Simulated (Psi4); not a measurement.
# MP3/def2-SVP run of C2H3N3 (SMILES c1nc[nH]n1)

What is the energy change on altering one bond length of C2H3N3 at MP3/def2-SVP? 

The calculation is run with Psi4 1.11.

2 further runs of the same task are left out: 2 set aside as unsound or not needed.

## Step 1: The molecule

C2H3N3 has 8 atoms, charge 0, and is taken as a singlet. As SMILES, `c1nc[nH]n1`. Geometry: relaxed at PBE0-D4/def2-TZVP.

Bond lengths: C1–N2 1.355 Å, N2–C3 1.313 Å, C3–N4 1.340 Å, C1–N5 1.316 Å, N4–N5 1.340 Å, C1–H6 1.079 Å, C3–H7 1.080 Å, N4–H8 1.005 Å. Some angles: C1–N2–C3 102.7°, N2–C1–N5 115.0°, N2–C3–N4 109.8°, C3–N4–N5 110.5°, C1–N5–N4 102.0°, N2–C1–H6 123.3°, N5–C1–H6 121.6°, N2–C3–H7 126.7°, N4–C3–H7 123.6°, C3–N4–H8 129.4°.

## Step 2: The energy at MP3/def2-SVP

c2h3n3_ase.py

```python
import numpy as np
from ase.calculators.psi4 import Psi4
from ase import Atoms

a = Atoms(['C', 'N', 'C', 'N', 'N', 'H', 'H', 'H'], positions=[
    [-0.530960, 1.103010, -0.164660],
    [0.765900, 0.955480, 0.199070],
    [0.902380, -0.348850, 0.256780],
    [-0.258410, -0.940460, -0.057820],
    [-1.193820, -0.021370, -0.332430],
    [-1.000220, 2.063970, -0.309960],
    [1.798670, -0.892590, 0.514800],
    [-0.483540, -1.919190, -0.105790],
])
calc = Psi4(atoms=a, method='mp3', basis='def2-SVP', memory='2200MB', num_threads=1, charge=0, multiplicity=1, label='psi4-calc')
calc.psi4.set_options({'puream': True, 'e_convergence': 1e-09, 'd_convergence': 1e-08, 'scf_type': 'pk', 'num_frozen_docc': 5, 'mp_type': 'conv'})
a.calc = calc

print(f'energy: {a.get_potential_energy():.6f} eV')
```

The run is started by

```console
$ python c2h3n3_ase.py
```

psi4-calc.dat:

```text
[...]
  Running in c1 symmetry.
[...]
  Nuclear repulsion =  166.512759256757988
[...]
  Multiplicity = 1
[...]
  Nalpha       = 18
  Nbeta        = 18
[...]
    Number of basis functions: 85
[...]
   @RHF iter   1:  -240.53623054873154   -1.24361e-01   4.43458e-03 ADIIS/DIIS
[...]
   @RHF iter  14:  -240.62008362239149   -3.86535e-12   6.42062e-09 DIIS
[...]
    Orbital Energies [Eh]
    ---------------------
    Doubly Occupied:
       1A    -15.657633     2A    -15.593783     3A    -15.556385
       4A    -11.323581     5A    -11.288339     6A     -1.418906
       7A     -1.194099     8A     -1.109935     9A     -0.865693
      10A     -0.834606    11A     -0.775824    12A     -0.646594
      13A     -0.646365    14A     -0.597830    15A     -0.504252
      16A     -0.452140    17A     -0.423737    18A     -0.379370
[...]
  @RHF Final Energy:  -240.62008362239149
   => Energetics <=
    Nuclear Repulsion Energy =            166.5127592567579882
    One-Electron Energy =                -655.7275418549323831
    Two-Electron Energy =                 248.5946989757829044
    Total Energy =                       -240.6200836223914905
[...]
 Multipole Moments:
 ------------------------------------------------------------------------------------
     Multipole            Electronic (a.u.)      Nuclear  (a.u.)        Total (a.u.)
 ------------------------------------------------------------------------------------
 L = 1.  Multiply by 2.5417464519 to convert [e a0] to [Debye]
 Dipole X            :         -0.2115001            0.4936342            0.2821341
 Dipole Y            :         -0.1325480           -1.0343636           -1.1669116
 Dipole Z            :         -0.0569525            0.1531891            0.0962365
 Magnitude           :                                                    1.2043852
[...]
	SCS-MP2 Total Energy (a.u.)        :  -241.33984373518757
	SOS-MP2 Total Energy (a.u.)        :  -241.32695550910896
[...]
	SOS-PI-MP2 Total Energy (a.u.)     :  -241.38133026962569
[...]
	MP2 Total Energy (a.u.)            :  -241.36562018734475
[...]
	SCS-MP3 Total Energy (a.u.)        :  -241.34245188646958
[...]
	MP3 Total Energy (a.u.)            :  -241.37605279247282
[...]
```

Standard output:

```text
energy: -6568.176950 eV
```

Wall time 15 s (1 thread of AMD EPYC 7R43 (Zen 3), shared host); peak memory 0.51 GiB.

## Step 3: The distorted shape at the same level

c2h3n3.in

```
memory 2200 mb

molecule {
  C
  N 1 R2
  C 2 R3 1 A3
  N 3 R4 2 A4 1 D4
  N 1 R5 2 A5 3 D5
  H 1 R6 5 A6 4 D6
  H 3 R7 2 A7 1 D7
  H 4 R8 5 A8 1 D8

  R2 = 1.354958
  R3 = 1.31272
  A3 = 102.67946
  R4 = 1.340302
  A4 = 109.76834
  D4 = -0.00244
  R5 = 1.315964
  A5 = 115.04325
  D5 = 0.00244
  R6 = 1.079241
  A6 = 121.64106
  D6 = -179.99917
  R7 = 2.3751
  A7 = 126.67281
  D7 = 179.99855
  R8 = 1.005434
  A8 = 120.10942
  D8 = -179.99957
  units angstrom
  symmetry c1
}

set {
  basis           def2-SVP
  reference       rhf
  puream          true
  e_convergence   1e-09
  d_convergence   1e-08
  scf_type        pk
  num_frozen_docc 5
  mp_type         conv
}

e_tot = energy('mp3')
```

The run is started by

```console
$ psi4 -n 1 c2h3n3.in c2h3n3.out
```

c2h3n3.out:

```text
[...]
  Running in c1 symmetry.
[...]
  Nuclear repulsion =  162.975288296943489
[...]
  Multiplicity = 1
[...]
  Nalpha       = 18
  Nbeta        = 18
[...]
    Number of basis functions: 85
[...]
   @RHF iter   1:  -240.27225518886758   -2.25873e-01   4.69791e-03 DIIS/ADIIS
[...]
   @RHF iter  14:  -240.38688769454455   -3.15481e-12   8.32080e-09 DIIS
[...]
    Orbital Energies [Eh]
    ---------------------
    Doubly Occupied:
       1A    -15.672847     2A    -15.605865     3A    -15.574879
       4A    -11.387508     5A    -11.304443     6A     -1.432291
       7A     -1.207949     8A     -1.114713     9A     -0.864342
      10A     -0.844091    11A     -0.736881    12A     -0.658710
      13A     -0.632083    14A     -0.531590    15A     -0.466678
      16A     -0.436926    17A     -0.396120    18A     -0.390964
[...]
  @RHF Final Energy:  -240.38688769454455
   => Energetics <=
    Nuclear Repulsion Energy =            162.9752882969434893
    One-Electron Energy =                -648.2065907763376345
    Two-Electron Energy =                 244.8444147848495618
    Total Energy =                       -240.3868876945445550
[...]
 Multipole Moments:
 ------------------------------------------------------------------------------------
     Multipole            Electronic (a.u.)      Nuclear  (a.u.)        Total (a.u.)
 ------------------------------------------------------------------------------------
 L = 1.  Multiply by 2.5417464519 to convert [e a0] to [Debye]
 Dipole X            :         -0.0000361            0.0000320           -0.0000041
 Dipole Y            :          0.4504969           -1.4443452           -0.9938483
 Dipole Z            :         -1.4691957            1.6873092            0.2181135
 Magnitude           :                                                    1.0175008
[...]
	SCS-MP2 Total Energy (a.u.)        :  -241.14872167180309
	SOS-MP2 Total Energy (a.u.)        :  -241.13721118632833
[...]
	SOS-PI-MP2 Total Energy (a.u.)     :  -241.19492837800402
[...]
	MP2 Total Energy (a.u.)            :  -241.17174264275266
[...]
	SCS-MP3 Total Energy (a.u.)        :  -241.15150447592043
[...]
	MP3 Total Energy (a.u.)            :  -241.18287385922201
[...]
```

Wall time 16 s (1 thread of AMD EPYC 7R43 (Zen 3), shared host); peak memory 0.5 GiB.

## Step 4: Outcome

At MP3/def2-SVP, 5 core orbitals frozen:

| quantity | value |
| --- | --- |
| first shape: total energy | -241.37605 Eh |
| first shape: HOMO energy (Hartree–Fock orbitals) | -10.32 eV |
| first shape: LUMO energy (Hartree–Fock orbitals) | 4.29 eV |
| first shape: HOMO–LUMO gap (Hartree–Fock orbitals) | 14.61 eV |
| first shape: correlation energy (5 core orbitals frozen) | -756.0 mEh |
| distorted shape: total energy | -241.18287 Eh |
| distorted shape: HOMO energy (Hartree–Fock orbitals) | -10.64 eV |
| distorted shape: LUMO energy (Hartree–Fock orbitals) | -1.11 eV |
| distorted shape: HOMO–LUMO gap (Hartree–Fock orbitals) | 9.52 eV |
| distorted shape: correlation energy (5 core orbitals frozen) | -796.0 mEh |
| energy change with the C3–H7 bond stretched from 1.080 to 2.375 Å | 5.257 eV |

In words: One bond (distorted shape) is far stretched, which a spin-restricted single reference describes badly; perturbation theory on it can break down and give far too much correlation. With the C3–H7 bond stretched from 1.080 to 2.375 Å the energy rises by 5.26 eV (507 kJ/mol). The first shape isn't relaxed at this level, so the change isn't measured from a minimum. A restricted reference can't describe the breaking bond well at this length.
